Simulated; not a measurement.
Relaxed structures of C3H5N, singlet (PBE0-D4/def2-TZVP; forces vanish, vibrations not checked; lower isomers may exist, and structures with a doubtful reference or unclear bonds are left out; Å). Basis: def2-TZVPP; cores frozen in the correlated methods.

(1) Rank them by CCSD(T) energy, lowest first, and give each one's height above the lowest. Links in brackets join atoms within 1.22 times the sum of their covalent radii (1.1 for two metals). (Judge from chemistry; the value comes from the calculation.)
A.
C₃H₅N (C=C=CN)
```
9
angstrom
C -0.3201 1.5392 -1.0291
C 0.0114 0.3916 -0.5121
C 0.3891 -0.7471 0.0066
N 0.2658 -1.1354 1.3445
H 0.3464 2.3982 -0.9895
H -1.2770 1.6890 -1.5242
H 0.9140 -1.4600 -0.6242
H 0.0462 -2.1138 1.4564
H -0.3758 -0.5617 1.8715
```
B.
C₃H₅N (C=CN=C)
```
9
angstrom
C -0.3370 1.2908 -0.8593
C 0.1410 -0.8560 1.1184
C 0.2305 -0.8346 -0.2088
N -0.4502 0.0480 -1.0415
H 0.3309 1.7205 -0.1028
H -0.9184 1.9737 -1.4768
H 0.7933 -1.5958 -0.7430
H 0.6474 -1.6204 1.6930
H -0.4810 -0.1469 1.6529
```
C.
C₃H₅N (C=CC=N)
```
9
angstrom
C -0.2475 1.4768 -1.1693
C -0.0203 0.8304 -0.0297
C 0.0750 -0.6242 0.0433
N 0.2880 -1.3251 1.0787
H -0.3164 2.5569 -1.2121
H -0.3724 0.9362 -2.1023
H -0.0532 -1.1540 -0.9061
H 0.1040 1.3776 0.9027
H 0.3911 -0.7267 1.9015
```

T1 diagnostic: at most 0.013. The restricted Hartree–Fock reference is unstable towards an unrestricted one at one or more of these structures.

Results:

(1) The calculation gives: C (0.000 eV), B (0.366 eV), A (0.790 eV). Heights count from the lowest.

For scale, one of the runs: CCSD(T)/def2-TZVPP, 194 basis functions, launched by `dft run in.yaml --threads 2 --pin off --events-out ev --progress --plain --max-ram 4352MiB`. Time: 63 s of wall clock on 2 CPU threads of an Arm Neoverse V2; the host was shared. Peak host memory: 2.3 GiB.
